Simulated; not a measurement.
## Molecular dynamics of BFH$_{3}$N

Input:

```yaml
crystal:
  periodic: [false, false, false]
  atoms:
    - { symbol: B, position_ang: [-0.070534, -0.016124, -0.032561] }
    - { symbol: H, position_ang: [0.001987, -0.45091, 1.092437] }
    - { symbol: F, position_ang: [1.034241, 0.466074, -0.619111] }
    - { symbol: "N", position_ang: [-1.274472, -0.003263, -0.736634] }
    - { symbol: H, position_ang: [-2.139943, -0.353047, -0.348066] }
    - { symbol: H, position_ang: [-1.353079, 0.357269, -1.681065] }
basis:
  gaussian: { orbitals: def2-SVP }
hamiltonian:
  xc: r2scan
md:
  timestep: 1.0
  n_steps: 150
  ensemble: nve_milne
  temperature: 700.0
  initial_velocities: maxwell_boltzmann
  seed: 259738
  masses: [{ species: H, mass: 3.016 }]
```

Launched with:

```bash
$ dft run input.yaml --threads 1 --pin off --max-ram 2048MiB --backend cpu --events-out ev --progress --plain --runs-dir out
```

It starts from a relaxed structure.

Output, in part (one step line in 6, the closing report, with atoms numbered from 0):

```
md step     0: t =     0.00 fs  T =   700.0 K  F+E_penalty+E_count = -4928.46486285 eV  E_kin = 0.361928 eV  conserved = -4928.10293485 eV  (25 SCF iters)
md step     6: t =     6.00 fs  T =   485.5 K  F+E_penalty+E_count = -4928.35391264 eV  E_kin = 0.251007 eV  conserved = -4928.10290576 eV  (28 SCF iters)
md step    12: t =    12.00 fs  T =   267.8 K  F+E_penalty+E_count = -4928.24139139 eV  E_kin = 0.138475 eV  conserved = -4928.10291682 eV  (28 SCF iters)
md step    18: t =    18.00 fs  T =   140.1 K  F+E_penalty+E_count = -4928.17536054 eV  E_kin = 0.072422 eV  conserved = -4928.10293855 eV  (29 SCF iters)
md step    24: t =    24.00 fs  T =   138.0 K  F+E_penalty+E_count = -4928.17426079 eV  E_kin = 0.071366 eV  conserved = -4928.10289492 eV  (29 SCF iters)
md step    30: t =    30.00 fs  T =   238.6 K  F+E_penalty+E_count = -4928.22632339 eV  E_kin = 0.123376 eV  conserved = -4928.10294712 eV  (29 SCF iters)
md step    36: t =    36.00 fs  T =   416.7 K  F+E_penalty+E_count = -4928.31836108 eV  E_kin = 0.215452 eV  conserved = -4928.10290874 eV  (29 SCF iters)
md step    42: t =    42.00 fs  T =   537.2 K  F+E_penalty+E_count = -4928.38067613 eV  E_kin = 0.277751 eV  conserved = -4928.10292502 eV  (28 SCF iters)
md step    48: t =    48.00 fs  T =   587.3 K  F+E_penalty+E_count = -4928.40658032 eV  E_kin = 0.303647 eV  conserved = -4928.10293367 eV  (27 SCF iters)
md step    54: t =    54.00 fs  T =   397.3 K  F+E_penalty+E_count = -4928.30833326 eV  E_kin = 0.205424 eV  conserved = -4928.10290918 eV  (28 SCF iters)
md step    60: t =    60.00 fs  T =   216.3 K  F+E_penalty+E_count = -4928.21476844 eV  E_kin = 0.111847 eV  conserved = -4928.10292161 eV  (28 SCF iters)
md step    66: t =    66.00 fs  T =   161.0 K  F+E_penalty+E_count = -4928.18618033 eV  E_kin = 0.083258 eV  conserved = -4928.10292249 eV  (29 SCF iters)
md step    72: t =    72.00 fs  T =   234.8 K  F+E_penalty+E_count = -4928.22432460 eV  E_kin = 0.121405 eV  conserved = -4928.10291988 eV  (27 SCF iters)
md step    78: t =    78.00 fs  T =   277.2 K  F+E_penalty+E_count = -4928.24625402 eV  E_kin = 0.143333 eV  conserved = -4928.10292119 eV  (29 SCF iters)
md step    84: t =    84.00 fs  T =   421.8 K  F+E_penalty+E_count = -4928.32100043 eV  E_kin = 0.218070 eV  conserved = -4928.10292999 eV  (27 SCF iters)
md step    90: t =    90.00 fs  T =   584.1 K  F+E_penalty+E_count = -4928.40493867 eV  E_kin = 0.302018 eV  conserved = -4928.10292026 eV  (28 SCF iters)
md step    96: t =    96.00 fs  T =   420.0 K  F+E_penalty+E_count = -4928.32008500 eV  E_kin = 0.217138 eV  conserved = -4928.10294738 eV  (28 SCF iters)
md step   102: t =   102.00 fs  T =   261.2 K  F+E_penalty+E_count = -4928.23801688 eV  E_kin = 0.135059 eV  conserved = -4928.10295798 eV  (28 SCF iters)
md step   108: t =   108.00 fs  T =   315.4 K  F+E_penalty+E_count = -4928.26597963 eV  E_kin = 0.163073 eV  conserved = -4928.10290713 eV  (29 SCF iters)
md step   114: t =   114.00 fs  T =   312.0 K  F+E_penalty+E_count = -4928.26426715 eV  E_kin = 0.161336 eV  conserved = -4928.10293115 eV  (27 SCF iters)
md step   120: t =   120.00 fs  T =   280.7 K  F+E_penalty+E_count = -4928.24805414 eV  E_kin = 0.145131 eV  conserved = -4928.10292280 eV  (27 SCF iters)
md step   126: t =   126.00 fs  T =   335.1 K  F+E_penalty+E_count = -4928.27613430 eV  E_kin = 0.173238 eV  conserved = -4928.10289626 eV  (28 SCF iters)
md step   132: t =   132.00 fs  T =   419.3 K  F+E_penalty+E_count = -4928.31971928 eV  E_kin = 0.216787 eV  conserved = -4928.10293205 eV  (28 SCF iters)
md step   138: t =   138.00 fs  T =   438.6 K  F+E_penalty+E_count = -4928.32969116 eV  E_kin = 0.226799 eV  conserved = -4928.10289249 eV  (28 SCF iters)
md step   144: t =   144.00 fs  T =   348.4 K  F+E_penalty+E_count = -4928.28305293 eV  E_kin = 0.180129 eV  conserved = -4928.10292364 eV  (28 SCF iters)
md step   150: t =   150.00 fs  T =   263.6 K  F+E_penalty+E_count = -4928.23919960 eV  E_kin = 0.136271 eV  conserved = -4928.10292871 eV  (27 SCF iters)
Total energy: -4928.23920724 eV, -181.1094503856 hartree
Atom 0 at    -0.058189    -0.015066    -0.023451 Å, force    -0.378677     0.260618    -0.760772 eV/Å
Atom 1 at    -0.142601    -0.360382     1.114031 Å, force     0.758179    -0.345178     0.391217 eV/Å
Atom 2 at     1.058571     0.426791    -0.655057 Å, force    -0.592164    -0.155398     0.725989 eV/Å
Atom 3 at    -1.266457    -0.022664    -0.735987 Å, force     0.303845    -0.010926     0.288482 eV/Å
Atom 4 at    -2.138453    -0.383894    -0.398955 Å, force    -0.236014    -0.193094     0.609746 eV/Å
Atom 5 at    -1.444711     0.631351    -1.460994 Å, force     0.144831     0.443978    -1.254662 eV/Å
Dipole moment:    -0.509959     0.032896    -0.058225 e Å
```

All steps were run. The conserved energy stayed within 0.022 meV per atom of its start (net change 0.001 meV per atom), so the integration is sound. Over the second half the temperature averaged 0.52 of the 700 K drawn at the start: a run that starts near a minimum puts about half its kinetic energy into the potential. A run of 0.15 ps of so small a system gives no equilibrium averages.

The same pairs are bonded in the first frame and the last. Pairs count as bonded within 1.25 times the sum of covalent radii (0.12 Å more for H–H).

Last frame:

```xyz
6
Properties=species:S:1:pos:R:3
B -0.058 -0.015 -0.024
H -0.143 -0.360 1.114
F 1.059 0.427 -0.655
N -1.266 -0.023 -0.736
H -2.139 -0.384 -0.399
H -1.445 0.631 -1.461
```

Time of the run: 3.6 min on 1 thread of Arm Neoverse V2, on a shared host, peak memory 0.1 GiB.
